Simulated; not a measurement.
Tetradymite Bi₂Se₃: interlayer binding energy by level of theory

No measured value is used here.

```csv
level (code),value (meV/Å²),cell (Å³/atom)
LDA,16.7,27.15
PBE,1.0,31.88
PBEsol,…,28.17
PBE-D4,24.1,28.17
rVV10,25.2,29.98
r²SCAN,4.8,30.25
r²SCAN-D4,15.4,29.31
r²SCAN+rVV10,…,29.04
```

Task: Fill in the missing entries.

Result: 
- PBEsol, value (meV/Å²): 6.7
- r²SCAN+rVV10, value (meV/Å²): 18.3

Density-functional levels without +SOC have no spin–orbit coupling. LDA, PBE, PBEsol, r²SCAN: the cell comes from a level without a dispersion term, which matters for the spacing of layers, chains or molecules. Each level is taken at its own relaxed cell. The program's density-functional and Hartree–Fock values are scalar-relativistic unless marked +SOC, with PAW data made under PBE.
